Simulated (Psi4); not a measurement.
**[C4H3]− (SMILES [C-]#CC=C) at PBE/6-311+G(d,p)**

What is the vertical singlet–triplet gap of [C4H3]− at PBE/6-311+G**? 

Program for the calculation: Psi4 1.11.

2 further runs of the same task are left out: 2 set aside as unsound or not needed.

### Step 1. The system as given

[C4H3]− has 7 atoms, charge -1, and is taken as a singlet. As SMILES, `[C-]#CC=C`. The coordinates come from a GFN2-xTB relaxation.

Bond lengths: C1–C2 1.243 Å, C2–C3 1.404 Å, C3–C4 1.347 Å, C3–H5 1.105 Å, C4–H6 1.088 Å, C4–H7 1.083 Å. Angles: C1–C2–C3 178.3°, C2–C3–C4 126.8°, C2–C3–H5 116.6°, C4–C3–H5 116.6°, C3–C4–H6 122.7°, C3–C4–H7 121.7°, H6–C4–H7 115.6°.

### Step 2. The energy at PBE/6-311+G(d,p)

File calc.inp:

```
memory 1.6 GB

molecule system {
  -1 1
  C      0.293800    -2.354170     1.130910
  C      0.337710    -1.207660     0.651460
  C      0.428790     0.087130     0.117290
  C     -0.540160     0.763980    -0.529060
  H      1.396150     0.605960     0.239620
  H     -0.395300     1.769530    -0.917410
  H     -1.521000     0.335230    -0.692800
  units angstrom
  symmetry c1
  no_reorient
  no_com
}

set {
  basis 6-311+G**
  reference rks
  puream true
  e_convergence 1e-09
  d_convergence 1e-08
  scf_type pk
  dft_radial_points 99
  dft_spherical_points 590
}

E, wfn = energy('pbe', return_wfn=True)
oeprop(wfn, 'QUADRUPOLE', 'LOWDIN_CHARGES', 'MULLIKEN_CHARGES', title='PBE')
```

Run with:

```sh
$ psi4 calc.inp calc.out -n 1
```

calc.out:

```text
[...]
  Running in c1 symmetry.
[...]
  Nuclear repulsion =   83.181317088831648
[...]
  Multiplicity = 1
[...]
  Nalpha       = 14
  Nbeta        = 14
[...]
    Number of basis functions: 106
[...]
   @RKS iter   1:  -153.28556434687991   -1.64545e-01   9.89686e-03 DIIS/ADIIS
[...]
   @RKS iter  14:  -153.96588601066580   -6.28120e-12   5.91887e-09 DIIS
[...]
    Orbital Energies [Eh]
    ---------------------
    Doubly Occupied:
       1A     -9.733512     2A     -9.709665     3A     -9.642065
       4A     -9.640678     5A     -0.544520     6A     -0.438646
       7A     -0.363784     8A     -0.272960     9A     -0.228648
      10A     -0.165665    11A     -0.111769    12A     -0.012285
      13A     -0.007666    14A     -0.003962
[...]
  @RKS Final Energy:  -153.96588601066580
   => Energetics <=
    Nuclear Repulsion Energy =             83.1813170888316478
    One-Electron Energy =                -376.2966230694210026
    Two-Electron Energy =                 161.8410827194580008
    DFT Exchange-Correlation Energy =     -22.6916627495344336
    Empirical Dispersion Energy =           0.0000000000000000
    VV10 Nonlocal Energy =                  0.0000000000000000
    Total Energy =                       -153.9658860106657983
[...]
 Multipole Moments:
 ------------------------------------------------------------------------------------
     Multipole            Electronic (a.u.)      Nuclear  (a.u.)        Total (a.u.)
 ------------------------------------------------------------------------------------
 L = 1.  Multiply by 2.5417464519 to convert [e a0] to [Debye]
 Dipole X            :         -5.1729271            4.9145918           -0.2583353
 Dipole Y            :         29.1202929          -25.6125920            3.5077009
 Dipole Z            :        -14.5714309           12.9503120           -1.6211189
 Magnitude           :                                                    3.8728192
 L = 2.  Multiply by 1.3450342976 to convert [e a0^2] to [Debye ang]
 Quadrupole XX       :        -52.0047420           30.2645564          -21.7401856
 Quadrupole XY       :         35.6122878          -32.8973591            2.7149287
[...]
  Mulliken Charges: (a.u.)
   Center  Symbol    Alpha    Beta     Spin     Total
       1     C     3.30501  3.30501  0.00000 -0.61002
       2     C     3.06785  3.06785  0.00000 -0.13571
       3     C     3.03881  3.03881  0.00000 -0.07763
       4     C     3.24956  3.24956  0.00000 -0.49911
       5     H     0.44563  0.44563  0.00000  0.10875
       6     H     0.45302  0.45302  0.00000  0.09397
       7     H     0.44013  0.44013  0.00000  0.11975
   Total alpha = 14.00000, Total beta = 14.00000, Total charge = -1.00000
  Lowdin Charges: (a.u.)
[...]
```

It took 20 s on 1 thread of Intel Xeon Platinum 8559C (Emerald Rapids), shared host; peak memory 0.65 GiB.

### Step 3. The triplet: energy and forces at UPBE/6-311+G(d,p)

File input.json:

```json
{
  "schema_name": "qcschema_input",
  "schema_version": 1,
  "molecule": {
    "schema_name": "qcschema_molecule",
    "schema_version": 2,
    "symbols": ["C", "C", "C", "C", "H", "H", "H"],
    "geometry": [0.55520154, -4.44873655, 2.13711017, 0.63817941, -2.28214665, 1.23108098, 0.81029566, 0.16465184, 0.22164598, -1.02075446, 1.44371296, -0.9997785, 2.63834113, 1.14509844, 0.45281617, -0.74700874, 3.34392707, -1.73365364, -2.87427344, 0.63349289, -1.30920226],
    "molecular_charge": -1,
    "molecular_multiplicity": 3,
    "fix_symmetry": "c1"
  },
  "driver": "gradient",
  "model": {
    "method": "pbe",
    "basis": "6-311+G**"
  },
  "keywords": {
    "reference": "uks",
    "puream": true,
    "e_convergence": 1e-09,
    "d_convergence": 1e-08,
    "scf_type": "pk",
    "dft_radial_points": 99,
    "dft_spherical_points": 590,
    "maxiter": 200,
    "scf_properties": ["MAYER_INDICES", "WIBERG_LOWDIN_INDICES", "LOWDIN_CHARGES"]
  }
}
```

Run with:

```sh
$ psi4 --qcschema input.json -n 1 --memory 1600MB
```

stdout (excerpt; [...] marks lines left out):

```text
[...]
  Running in c1 symmetry.
[...]
  Nuclear repulsion =   83.181317189978174
[...]
  Multiplicity = 3
[...]
  Nalpha       = 15
  Nbeta        = 13
[...]
    Number of basis functions: 106
[...]
   @UKS iter   1:  -152.94836196069630    1.72657e-01   1.16970e-02 ADIIS/DIIS
[...]
   @UKS iter  20:  -153.85920102606534   -1.25056e-12   5.22059e-09 DIIS
[...]
   @S^2 Observed:                2.004998074E+00
[...]
  @UKS Final Energy:  -153.85920102606534
   => Energetics <=
    Nuclear Repulsion Energy =             83.1813171899781736
    One-Electron Energy =                -375.9149809569194645
    Two-Electron Energy =                 161.5808828575327993
    DFT Exchange-Correlation Energy =     -22.7064201166568509
    Empirical Dispersion Energy =           0.0000000000000000
    VV10 Nonlocal Energy =                  0.0000000000000000
    Total Energy =                       -153.8592010260653353
[...]
 Multipole Moments:
 ------------------------------------------------------------------------------------
     Multipole            Electronic (a.u.)      Nuclear  (a.u.)        Total (a.u.)
 ------------------------------------------------------------------------------------
 L = 1.  Multiply by 2.5417464519 to convert [e a0] to [Debye]
 Dipole X            :          0.8963012           -0.8027705            0.0935307
 Dipole Y            :         -2.3089191            4.1836086            1.8746895
 Dipole Z            :          1.3393720           -2.1153163           -0.7759442
 Magnitude           :                                                    2.0310830
[...]
  -Total Gradient:
     Atom            X                  Y                   Z
    ------   -----------------  -----------------  -----------------
       1        0.004789249274     0.081318065794    -0.033467068993
       2       -0.004712815310    -0.101483846153     0.042346853346
       3       -0.079027234103     0.064221949304    -0.056680161304
       4        0.073604675580    -0.046123087206     0.046769622299
       5        0.000191952478     0.003061707445    -0.001259849387
       6       -0.001487285540    -0.003895453484     0.001143299781
       7        0.006641502598     0.002900733196     0.001147292519
[...]
```

The result, in JSON:

```text
{
 "driver": "gradient",
 "model": {
  "method": "pbe",
  "basis": "6-311+G**"
 },
 "success": true,
 "return_result": [0.004789249274203558, 0.08131806579426842, -0.03346706899321292, -0.004712815310446702, -0.10148384615315052, 0.04234685334577837, -0.07902723410263483, 0.06422194930354218, -0.05668016130449799, 0.07360467557975314, -0.046123087205847034, 0.046769622299234856, 0.00019195247787506808, 0.003061707444769385, -0.0012598493871340752, -0.0014872855404628078, -0.0038954534839056865, 0.0011432997805568001, 0.006641502598380672, 0.0029007331964951005, 0.001147292519359272],
 "properties": {
  "calcinfo_nbasis": 106,
  "calcinfo_nmo": 106,
  "calcinfo_nalpha": 15,
  "calcinfo_nbeta": 13,
  "calcinfo_natom": 7,
  "nuclear_repulsion_energy": 83.18131718997817,
  "return_energy": -153.85920102606534,
  "return_gradient": [0.004789249274203558, 0.08131806579426842, -0.03346706899321292, -0.004712815310446702, -0.10148384615315052, 0.04234685334577837, -0.07902723410263483, 0.06422194930354218, -0.05668016130449799, 0.07360467557975314, -0.046123087205847034, 0.046769622299234856, 0.00019195247787506808, 0.003061707444769385, -0.0012598493871340752, -0.0014872855404628078, -0.0038954534839056865, 0.0011432997805568001, 0.006641502598380672, 0.0029007331964951005, 0.001147292519359272],
  "scf_one_electron_energy": -375.91498095691946,
  "scf_two_electron_energy": 161.5808828575328,
  "scf_xc_energy": -22.70642011665685,
  "scf_dipole_moment": [0.09353072738658541, 1.874689486052469, -0.7759442078658583],
  "scf_total_energy": -153.85920102606534,
  "scf_total_gradient": [0.004789249274203558, 0.08131806579426842, -0.03346706899321292, -0.004712815310446702, -0.10148384615315052, 0.04234685334577837, -0.07902723410263483, 0.06422194930354218, -0.05668016130449799, 0.07360467557975314, -0.046123087205847034, 0.046769622299234856, 0.00019195247787506808, 0.003061707444769385, -0.0012598493871340752, -0.0014872855404628078, -0.0038954534839056865, 0.0011432997805568001, 0.006641502598380672, 0.0029007331964951005, 0.001147292519359272],
  "scf_iterations": 20
 }
}
```

It took 44 s on 1 thread of Intel Xeon Platinum 8559C (Emerald Rapids), shared host; peak memory 0.65 GiB.

### Step 4. What came out

Level: PBE/6-311+G**.

```
                                                      quantity          value
                                         singlet: total energy  -153.96589 Eh
                                          singlet: HOMO energy       -0.11 eV
                                          singlet: LUMO energy        3.11 eV
singlet: HOMO–LUMO gap (to an unbound level, set by the basis)        3.22 eV
                                         triplet: total energy  -153.85920 Eh
                   triplet: HOMO energy (highest over α and β)        2.46 eV
                                                 triplet: ⟨S²⟩          2.005
                             triplet: largest force on an atom     5.993 eV/Å
              vertical energy of the triplet above the singlet       2.903 eV
```

At this shape the triplet lies 2.90 eV (67 kcal/mol) above the singlet. Mulliken charges (singlet) run from -0.61 on C1 to +0.12 on H7; in a basis this large or diffuse they mean little. The HOMO (triplet) lies at positive energy, 2.46 eV, as semi-local functionals often give for anions; only total energies tell whether the electron is bound.
